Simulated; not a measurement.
The structure below was handed to an optimiser as a first guess. CH4, start shape: seesaw.

```xyz
5

C     -0.1069    -0.1851     0.0000
H     -0.1069    -0.1851     1.0686
H     -0.1069    -0.1851    -1.0686
H      0.9617    -0.1851     0.0000
H     -0.6412     0.7404     0.0000
```
Charge 0, spin multiplicity 1.

Calculation: r2SCAN/def2-TZVP, restricted.

After 6 energy evaluations the energy has fallen by 281.8 kJ/mol and the intended bonds are there, in a shape that is tetrahedral. The end point (Td): minimum.

Final geometry:
Bond lengths (Å): C1–H2 1.089, C1–H3 1.089, C1–H4 1.089, C1–H5 1.089; angles (°): H2–C1–H3 109.5, H2–C1–H4 109.5, H2–C1–H5 109.5, H3–C1–H4 109.5, H3–C1–H5 109.5, H4–C1–H5 109.5.

Bonds are judged by distance (1.2 times the sum of covalent radii, 1.32 for bridging hydrogen, 1.5 where pieces are held stiffly; atoms across a flat four-ring of two O, N, S or halogen bridges, and doubly bridged s-block atoms, are not joined).
